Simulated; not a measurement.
## What a trial cell of Ta2C relaxes into

Computed with DFT r2SCAN, scalar-relativistic, plane waves, PAW.

Ta2C was placed on the cubic Laves (C15) structure type (Fd-3m, No. 227), with C in place of Mg, Ta in place of Cu, at a guessed volume.

Input of the last, converged step (default PAW datasets):

```yaml
crystal:
  lattice:
    - [0.0, 3.7093281715, 3.7093281715]
    - [3.7093281715, 0.0, 3.7093281715]
    - [3.7093281715, 3.7093281715, 0.0]
  atoms:
    - { symbol: Ta, position: [0.125, 0.125, 0.125] }
    - { symbol: Ta, position: [0.625, 0.125, 0.125] }
    - { symbol: Ta, position: [0.125, 0.125, 0.625] }
    - { symbol: Ta, position: [0.125, 0.625, 0.125] }
    - { symbol: C, position: [0.5, 0.5, 0.5] }
    - { symbol: C, position: [0.75, 0.75, 0.75] }
basis:
  ecutwfc: 500
kpoints:
  mp_grid: { grid: [10, 10, 10] }
hamiltonian:
  xc: r2scan
scf:
  occupations: { method: gaussian, width: 0.1 }
output:
  forces: true
  stress: true
  eigenvalues: true
relax:
  adjacent_minimum: "off"
  f_tol: 0.01
  max_steps: 80
  cell: { stress_tol: 0.05 }
```

Launched as:

```bash
dft run input.yaml --threads 1 --pin off --max-ram 3072MiB --backend cpu --events-out ev --progress --plain --runs-dir out
```

It took 87 s on 1 thread of Arm Neoverse V1 (shared host), peak memory 0.73 GiB.

The program printed at the end:

```
SCF converged after 5 iterations
Free energy (F): -40265.698452 eV
Harris-Foulkes:  -40265.698452 eV  (|F-HF|=1.02e-10)
Internal energy: -40265.677826 eV  (E = F + TS)
E sigma→0 (E₀):  -40265.688139 eV
Entropy (-TS):   -0.020626 eV (-3.438 meV/atom)
Fermi energy:    14.337720 eV
--- Per-component energies (eV) ---
  E_band       = -644.781696
  E_kinetic    = 1626.045436
  E_local      = -3455.764657  (includes V_loc(G=0)·N_el)
  E_nonlocal   = 123.101170
  E_hartree    = 1255.659183
  E_xc         = -903.420580
  E_vxc        = -1007.138894  (∫ρ·V_xc dr)
  E_paw        = -33893.534705  (= ΣΔE_a)
  E_vpaw       = -494.579079  (= ΣTr[D̂ρ^β])
  E_aug_tail   = 0.000309  (compensation charges beyond the density's cutoff)
  E_vtau       = 52.235565  (kinetic-family band-sum trace: ∫τ·v_τ [+ j·A + Jᵃ·Aᵃ] dr)
  E_ewald      = -5014.689315
  E_core_change = -3.074669  (= ΣΔE_core)
  E_smearing   = -0.020626  (= −TS)
  E_closure    =  0.000000  (closes the sum)
  Σ components = -40265.698452   (vs F -40265.698452, Δ=0.00e0)
--- Forces (eV/Å), atoms counted from 1 ---
  atom   1  Ta     0.00000000     0.00000000     0.00000000
  atom   2  Ta     0.00000000     0.00000000     0.00000000
  atom   3  Ta     0.00000000     0.00000000     0.00000000
  atom   4  Ta     0.00000000     0.00000000     0.00000000
  atom   5  C      0.00000000     0.00000000     0.00000000
  atom   6  C      0.00000000     0.00000000     0.00000000
  max |Σ_I F_I| component: 6.48e-17 eV/Å
--- Stress (GPa, compression-positive) ---
       -0.014372       0.000000       0.000000
        0.000000      -0.014372       0.000000
        0.000000       0.000000      -0.014372
  P = ⅓ Tr σ = -0.0144 GPa (-0.144 kbar)
--- Relaxed structure (3 steps of the walk, 3 accepted, 1 SCFs on fresh bases) ---
  F+E_penalty+E_count = -40265.69845161 eV   max|allowed force component| = 1.180e-16 eV/Å   (the final SCF, on the basis selected at the relaxed cell)
  cell:  # Å, volume = 100.8801 Å³
    - [0.000000, 3.694808, 3.694808]
    - [3.694808, 0.000000, 3.694808]
    - [3.694808, 3.694808, 0.000000]
  atoms:
    - { symbol: Ta, position: [0.125, 0.125, 0.125] }
    - { symbol: Ta, position: [0.625, 0.125, 0.125] }
    - { symbol: Ta, position: [0.125, 0.125, 0.625] }
    - { symbol: Ta, position: [0.125, 0.625, 0.125] }
    - { symbol: C, position: [0.5, 0.5, 0.5] }
    - { symbol: C, position: [0.750000, 0.750000, 0.750000] }
```

Absolute energies hang on the potentials; compare differences alone.

The result has space group Fd-3m (No. 227). Ta is coordinated by 6 Ta at 2.61 Å and 6 C at 3.06 Å; C has 12 Ta at 3.06 Å and 4 C at 3.20 Å.

Against the elements it lies at 2.49 eV/atom. The zero of energy is the elements' standard structures at the same level; no fitted shifts are applied.

For metals, differences of a few meV/atom aren't resolved. Spin–orbit coupling is left out.

A structure relaxed within its symmetry needn't be a true minimum.